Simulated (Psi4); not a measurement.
# CF (SMILES [C]F): a chain of runs

Aim: a structure relaxation (doublet CF, UPBE0/def2-SVPD), then the energy (singlet CF+, PBE0/def2-SVPD), then a geometry optimisation (singlet CF+, PBE0/def2-SVPD), then a single-point energy (singlet CF−, PBE0/def2-SVPD), then a structure relaxation (singlet CF−, PBE0/def2-SVPD) of CF. 

The results are computed with Psi4 1.11.

**1. The system as given**

CF: 2 atoms, total charge 0, spin state doublet. SMILES: `[C]F`. Geometry: relaxed at PBE0-D4/def2-TZVP. The run starts from this shape.

Bond lengths: C1–F2 1.268 Å.

**2. A geometry optimisation at UPBE0/def2-SVPD (density fitting) (run 1)**

File job.in:

```
memory 1.6 GB

molecule system {
  0 2
  C      0.000000     0.000000     0.003080
  F      0.000000     0.000000     1.271320
  units angstrom
  symmetry c1
}

set basis def2-SVPD
set reference uks

optimize("pbe0")
```

Command:

```sh
$ psi4 job.in job.out -n 1
```

job.out:

```text
Psi4 1.11 release

gradient() will perform analytic gradient computation.

   => Loading Basis Set <=

    Name: DEF2-SVPD
    Role: ORBITAL
    Keyword: BASIS

         ---------------------------------------------------------
                                   SCF
                              UKS Reference
                        1 Threads,   1525 MiB Core
         ---------------------------------------------------------

  ==> Geometry <==

    Molecular point group: c1
    Full point group: C_inf_v

    Geometry (in Angstrom), charge = 0, multiplicity = 2:

       Center              X                  Y                   Z               Mass
    ------------   -----------------  -----------------  -----------------  -----------------
         C            0.000000000000     0.000000000000    -0.777283097475    12.000000000000
         F            0.000000000000     0.000000000000     0.490956902525    18.998403162730

  Running in c1 symmetry.

  Rotational constants: A = ************  B =      1.42506  C =      1.42506 [cm^-1]
  Rotational constants: A = ************  B =  42722.36468  C =  42722.36468 [MHz]
  Nuclear repulsion =   22.531673323803066

  Charge       = 0
  Multiplicity = 2
  Electrons    = 15
  Nalpha       = 8
  Nbeta        = 7

  ==> Algorithm <==

  SCF Algorithm Type is DF.
  DIIS enabled.
  MOM disabled.
  Fractional occupation disabled.
  Guess Type is SAD.
  Energy threshold   = 1.00e-08
  Density threshold  = 1.00e-08
  Integral threshold = 1.00e-12

  ==> Primary Basis <==

  Basis Set: DEF2-SVPD
    Blend: DEF2-SVPD
    Number of shells: 17
    Number of basis functions: 43
    Number of Cartesian functions: 47
    Spherical Harmonics?: true
    Max angular momentum: 2

  ==> DFT Potential <==

   => LibXC <=

    Version 7.1.2

   => Composite Functional: PBE0 <=

    PBE0 Hyb-GGA Exchange-Correlation Functional

    Deriv               =              1
    GGA                 =           TRUE
    Meta                =          FALSE

    Exchange Hybrid     =           TRUE
    MP2 Hybrid          =          FALSE

   => Exchange Functionals <=

    0.7500   Perdew, Burke & Ernzerhof

   => Exact (HF) Exchange <=

    0.2500               HF

   => Correlation Functionals <=

    1.0000   Perdew, Burke & Ernzerhof

   => LibXC Density Thresholds  <==

    XC_HYB_GGA_XC_PBEH:  1.00E-15

   => Molecular Quadrature <=

    Radial Scheme          =       TREUTLER
    Pruning Scheme         =           NONE
    Nuclear Scheme         =       TREUTLER

    Blocking Scheme        =         OCTREE
    BS radius alpha        =              1
    Pruning alpha          =              1
    Radial Points          =             75
    Spherical Points       =            302
    Total Points           =          44340
    Total Blocks           =            403
    Max Points             =            256
    Max Functions          =             43
    Weights Tolerance      =       1.00E-15

   => Loading Basis Set <=

    Name: (DEF2-SVPD AUX)
    Role: JKFIT
    Keyword: DF_BASIS_SCF

  ==> Integral Setup <==

  DFHelper Memory: AOs need 0.003 GiB; user supplied 1.064 GiB.
  SCF_SUBTYPE=INCORE selected. In-core MEM_DF algorithm will be used.
  Using in-core AOs.

  ==> MemDFJK: Density-Fitted J/K Matrices <==

    J tasked:                   Yes
    K tasked:                   Yes
    wK tasked:                   No
    Memory [MiB]:              1089
    Algorithm:                 Core
    Schwarz Cutoff:           1E-12
    Mask sparsity (%):       0.0000
    Fitting Condition:        1E-10

   => Auxiliary Basis Set <=

  Basis Set: (DEF2-SVPD AUX)
    Blend: DEF2-UNIVERSAL-JKFIT
    Number of shells: 50
    Number of basis functions: 152
    Number of Cartesian functions: 182
    Spherical Harmonics?: true
    Max angular momentum: 4

  Cached 100.0% of DFT collocation blocks in 0.053 [GiB].

  Minimum eigenvalue in the overlap matrix is 3.8244715061E-03.
  Reciprocal condition number of the overlap matrix is 8.8321810658E-04.
    Using symmetric orthogonalization.

  ==> Pre-Iterations <==

  SCF Guess: Superposition of Atomic Densities via on-the-fly atomic UHF (no occupation information).

   -------------------------
    Irrep   Nso     Nmo
   -------------------------
     A         43      43
   -------------------------
    Total      43      43
   -------------------------

  ==> Iterations <==

                           Total Energy        Delta E     RMS |[F,P]|

   @DF-UKS iter SAD:  -137.18057292718015   -1.37181e+02   0.00000e+00
   @DF-UKS iter   1:  -137.52355691837610   -3.42984e-01   3.58527e-03 DIIS/ADIIS
   @DF-UKS iter   2:  -137.53325809155183   -9.70117e-03   1.98382e-03 DIIS/ADIIS
   @DF-UKS iter   3:  -137.53539418966423   -2.13610e-03   9.29644e-04 DIIS/ADIIS
   @DF-UKS iter   4:  -137.53590940655445   -5.15217e-04   2.43290e-04 DIIS/ADIIS
   @DF-UKS iter   5:  -137.53596868305692   -5.92765e-05   4.66042e-05 DIIS
   @DF-UKS iter   6:  -137.53597151093510   -2.82788e-06   9.29019e-06 DIIS
   @DF-UKS iter   7:  -137.53597175443363   -2.43499e-07   2.33330e-06 DIIS
   @DF-UKS iter   8:  -137.53597176923171   -1.47981e-08   5.09527e-07 DIIS
   @DF-UKS iter   9:  -137.53597177013989   -9.08187e-10   7.58822e-08 DIIS
   @DF-UKS iter  10:  -137.53597177015712   -1.72236e-11   1.19842e-08 DIIS
   @DF-UKS iter  11:  -137.53597177015740   -2.84217e-13   2.90468e-09 DIIS
  Energy and wave function converged.

  ==> Post-Iterations <==

   Electrons on quadrature grid:
      Nalpha   =    8.0000006973 ; deviation = 6.973e-07
      Nbeta    =    7.0000006146 ; deviation = 6.146e-07
      Ntotal   =   15.0000013118 ; deviation = 1.312e-06

[... 1 line left out ...]
   @S^2 Expected:                7.500000000E-01
[... 1 line left out ...]
   @S   Expected:                5.000000000E-01
[... 33 lines left out ...]
    Final Occupation by Irrep:
[... 10 lines left out ...]
    Nuclear Repulsion Energy =             22.5316733238030658
[... 1 line left out ...]
    Two-Electron Energy =                  85.4689029632529582
[... 1 line left out ...]
    Empirical Dispersion Energy =           0.0000000000000000
[... 1 line left out ...]
    Total Energy =                       -137.5359717701574027
[... 24 lines left out ...]
 Dipole Y            :         -0.0000000            0.0000000           -0.0000000
[... 71 lines left out ...]
    Weights Tolerance      =       1.00E-15
[... 35 lines left out ...]
	Measures of convergence in internal coordinates in au.
[... 6 lines left out ...]
	  Convergence Criteria     1.00e-06 *    3.00e-04 *             o    1.20e-03 *             o~
[... 96 lines left out ...]
   @DF-UKS iter   0:  -137.53479748910885   -1.37535e+02   9.96832e-05
[... 1 line left out ...]
   @DF-UKS iter   2:  -137.53597321761563    1.14554e-06   5.58288e-05 DIIS
[... 1 line left out ...]
   @DF-UKS iter   4:  -137.53597514247826   -4.97320e-09   4.74614e-07 DIIS
[... 1 line left out ...]
   @DF-UKS iter   6:  -137.53597514268500   -9.57812e-12   2.25830e-08 DIIS
[... 1 line left out ...]
  Energy and wave function converged.
[... 9 lines left out ...]
   @S^2 Expected:                7.500000000E-01
[... 1 line left out ...]
   @S   Expected:                5.000000000E-01
[... 2 lines left out ...]
    Final Occupation by Irrep:
[... 10 lines left out ...]
    Nuclear Repulsion Energy =             22.5076447964389423
[... 1 line left out ...]
    Two-Electron Energy =                  85.4487665230967508
[... 1 line left out ...]
    Empirical Dispersion Energy =           0.0000000000000000
[... 1 line left out ...]
    Total Energy =                       -137.5359751426860271
[... 24 lines left out ...]
 Dipole Y            :         -0.0000000            0.0000000           -0.0000000
[... 40 lines left out ...]
    Weights Tolerance      =       1.00E-15
[... 35 lines left out ...]
	Measures of convergence in internal coordinates in au.
[... 6 lines left out ...]
	  Convergence Criteria     1.00e-06 *    3.00e-04 *             o    1.20e-03 *             o
[... 65 lines left out ...]
   @DF-UKS iter   0:  -137.53536526805297   -1.37535e+02   5.16902e-05
[... 1 line left out ...]
   @DF-UKS iter   2:  -137.53597507334854    3.09133e-07   2.89865e-05 DIIS
[... 1 line left out ...]
   @DF-UKS iter   4:  -137.53597559243073   -1.33744e-09   2.46234e-07 DIIS
[... 1 line left out ...]
   @DF-UKS iter   6:  -137.53597559248641   -2.50111e-12   1.18507e-08 DIIS
[... 1 line left out ...]
  Energy and wave function converged.
[... 1 line left out ...]
  ==> Post-Iterations <==

   Electrons on quadrature grid:
      Nalpha   =    8.0000007287 ; deviation = 7.287e-07
      Nbeta    =    7.0000006444 ; deviation = 6.444e-07
      Ntotal   =   15.0000013731 ; deviation = 1.373e-06

   @Spin Contamination Metric:   4.209635290E-03
   @S^2 Expected:                7.500000000E-01
   @S^2 Observed:                7.542096353E-01
   @S   Expected:                5.000000000E-01
   @S   Observed:                5.000000000E-01

    Orbital Energies [Eh]
    ---------------------

    Alpha Occupied:

       1A    -24.892068     2A    -10.382296     3A     -1.353965
       4A     -0.722176     5A     -0.583743     6A     -0.569747
       7A     -0.429438     8A     -0.233173

    Alpha Virtual:

       9A     -0.103942    10A      0.065944    11A      0.113198
      12A      0.136097    13A      0.137150    14A      0.165925
      15A      0.253574    16A      0.255196    17A      0.315089
[... 8 lines of this table left out ...]
      42A      3.381257    43A      3.926913

    Beta Occupied:

       1A    -24.887807     2A    -10.365591     3A     -1.343833
       4A     -0.702091     5A     -0.566673     6A     -0.547207
       7A     -0.388861

    Beta Virtual:

       8A     -0.085595     9A     -0.034246    10A      0.070626
      11A      0.121833    12A      0.138485    13A      0.147591
      14A      0.170915    15A      0.270207    16A      0.270809
[... 8 lines of this table left out ...]
      41A      3.381096    42A      3.398821    43A      3.933993

    Final Occupation by Irrep:
              A
    DOCC [     7 ]
    SOCC [     1 ]
    NA   [     8 ]
    NB   [     7 ]

  @DF-UKS Final Energy:  -137.53597559248684

   => Energetics <=

    Nuclear Repulsion Energy =             22.4951762496673950
    One-Electron Energy =                -233.6789740930469179
    Two-Electron Energy =                  85.4383172544742422
    DFT Exchange-Correlation Energy =     -11.7904950035815634
    Empirical Dispersion Energy =           0.0000000000000000
    VV10 Nonlocal Energy =                  0.0000000000000000
    Total Energy =                       -137.5359755924868352

  UHF NO Occupations:
  HONO-2 :    6  A 1.9997470
  HONO-1 :    7  A 1.9983066
  HONO-0 :    8  A 1.0000000
  LUNO+0 :    9  A 0.0016934
  LUNO+1 :   10  A 0.0002530
  LUNO+2 :   11  A 0.0001164
  LUNO+3 :   12  A 0.0000361

Computation Completed

Properties will be evaluated at   0.000000,   0.000000,   0.000000 [a0]

Properties computed using the SCF density matrix

 Multipole Moments:

 ------------------------------------------------------------------------------------
     Multipole            Electronic (a.u.)      Nuclear  (a.u.)        Total (a.u.)
 ------------------------------------------------------------------------------------

 L = 1.  Multiply by 2.5417464519 to convert [e a0] to [Debye]
 Dipole X            :         -0.0000000            0.0000000           -0.0000000
 Dipole Y            :         -0.0000000            0.0000000           -0.0000000
 Dipole Z            :          0.7766062           -0.4638977            0.3127085
 Magnitude           :                                                    0.3127085

 ------------------------------------------------------------------------------------

	total time  =          2 seconds =       0.03 minutes

         ------------------------------------------------------------
                                   SCF GRAD
         ------------------------------------------------------------

  ==> Geometry <==

    Molecular point group: c1
    Full point group: C_inf_v

    Geometry (in Angstrom), charge = 0, multiplicity = 2:

       Center              X                  Y                   Z               Mass
    ------------   -----------------  -----------------  -----------------  -----------------
         C            0.000000000000     0.000000000000    -0.778544192677    12.000000000000
         F            0.000000000000     0.000000000000     0.491753450650    18.998403162730

  Nuclear repulsion =   22.495176249667395

   => Molecular Quadrature <=

    Radial Scheme          =       TREUTLER
    Pruning Scheme         =           NONE
    Nuclear Scheme         =       TREUTLER

    Blocking Scheme        =         OCTREE
    BS radius alpha        =              1
    Pruning alpha          =              1
    Radial Points          =             75
    Spherical Points       =            302
    Total Points           =          44340
    Total Blocks           =            403
    Max Points             =            256
    Max Functions          =             43
    Weights Tolerance      =       1.00E-15

  -Total Gradient:
     Atom            X                  Y                   Z
    ------   -----------------  -----------------  -----------------
       1        0.000000000000     0.000000000000    -0.000003681654
       2       -0.000000000000    -0.000000000000    -0.000013589517

	total time  =          0 seconds =       0.00 minutes

    			-----------------------------------------

    			 OPTKING 3.0: for geometry optimizations

    			        with contributions from

    			-----------------------------------------

	                            ===> Fragment 1 <==

	 Z (Atomic Numbers)          Masses                          Geom
	       6.000000            12.000000          0.00000000  0.00000000 -1.47123530
	       9.000000            18.998403          0.00000000  0.00000000  0.92927934

	 - Coordinate -           - BOHR/RAD -       - ANG/DEG -
	 R(1,2)           =         2.400515           1.270298

	        --- Internal Coordinate Step in ANG or DEG, aJ/ANG or AJ/DEG ---
	-------------------------------------------------------------------------------
	           Coordinate      Previous         Force          Change          New
	           ----------      --------        ------          ------        ------
	               R(1,2)       1.27030        0.00004        0.00001       1.27030
	-------------------------------------------------------------------------------

	                                 ==> Convergence Check <==

	Measures of convergence in internal coordinates in au.

	Criteria marked as inactive (o), active & met (*), and active & unmet ( ).

	----------------------------------------------------------------------------------------------
	   Step    Total Energy     Delta E     Max Force     RMS Force      Max Disp      RMS Disp
	----------------------------------------------------------------------------------------------
	  Convergence Criteria     1.00e-06 *    3.00e-04 *             o    1.20e-03 *             o
	----------------------------------------------------------------------------------------------
	     3    -137.53597559   -4.50e-07 *    4.95e-06 *    4.95e-06 o    9.82e-06 *    9.82e-06 o  ~
	----------------------------------------------------------------------------------------------

Next Geometry in Ang
	Fragment 1 (Ang)

	    C   0.0000000000   0.0000000000  -0.7785467914
	    F   0.0000000000   0.0000000000   0.4917560494

    Final optimized geometry and variables:
    Molecular point group: c1
    Full point group: C_inf_v

    Geometry (in Angstrom), charge = 0, multiplicity = 2:

    C            0.000000000000     0.000000000000    -0.778544192677
    F            0.000000000000     0.000000000000     0.491753450650

    Psi4 run time: 0:00:09.61

[set-up sections that repeat, and orbital energies of the middle runs, are left out above]
```

On the terminal:

```text
Optimizer: Optimization complete!
```

It took 12 s on 1 thread of Intel Xeon Platinum 8259CL at 2.50GHz (Skylake/Cascade Lake), shared host; peak memory 0.28 GiB.

Step by step:

| step | energy from the first frame kept (eV) | largest force (eV/Å) |
| --- | --- | --- |
| 0 | 0.0000 | 0.1016 |
| 1 | -0.0001 | 0.0350 |
| 2 | -0.0001 | 0.0007 |

After the run. Bond lengths: C1–F2 1.270 Å.

**3. The singlet cation: a single-point energy at PBE0/def2-SVPD (density fitting) (run 2)**

File job.inp:

```
memory 1.6 GB

molecule system {
  1 1
  C      0.000000     0.000000     0.001819
  F      0.000000     0.000000     1.272117
  units angstrom
  symmetry c1
}

set {
  basis def2-SVPD
}

energy('pbe0')
print_variables()
```

Command:

```sh
$ psi4 -i job.inp -o job.out -n 1
```

job.out (excerpt; [...] marks lines left out):

```text
[...]
  Running in c1 symmetry.
[...]
  Nuclear repulsion =   22.495169933495923
[...]
  Multiplicity = 1
[...]
  Nalpha       = 7
  Nbeta        = 7
[...]
    Number of basis functions: 43
[...]
   @DF-RKS iter   1:  -137.14352492121674    3.40037e-02   4.96768e-03 DIIS/ADIIS
[...]
   @DF-RKS iter   7:  -137.16997667521645   -1.63251e-09   1.37802e-07 DIIS
[...]
    Orbital Energies [Eh]
    ---------------------
    Doubly Occupied:
       1A    -25.315620     2A    -10.901682     3A     -1.755445
       4A     -1.109065     5A     -0.954444     6A     -0.954444
       7A     -0.819641
[...]
  @DF-RKS Final Energy:  -137.16997667521645
   => Energetics <=
    Nuclear Repulsion Energy =             22.4951699334959230
    One-Electron Energy =                -227.5173820116604304
    Two-Electron Energy =                  79.3221240262863319
    DFT Exchange-Correlation Energy =     -11.4698886233382744
    Empirical Dispersion Energy =           0.0000000000000000
    VV10 Nonlocal Energy =                  0.0000000000000000
    Total Energy =                       -137.1699766752164464
[...]
```

Wall time 5.1 s (1 thread of Intel Xeon Platinum 8259CL at 2.50GHz (Skylake/Cascade Lake), shared host); peak memory 0.25 GiB.

[end of part 1 of 3]
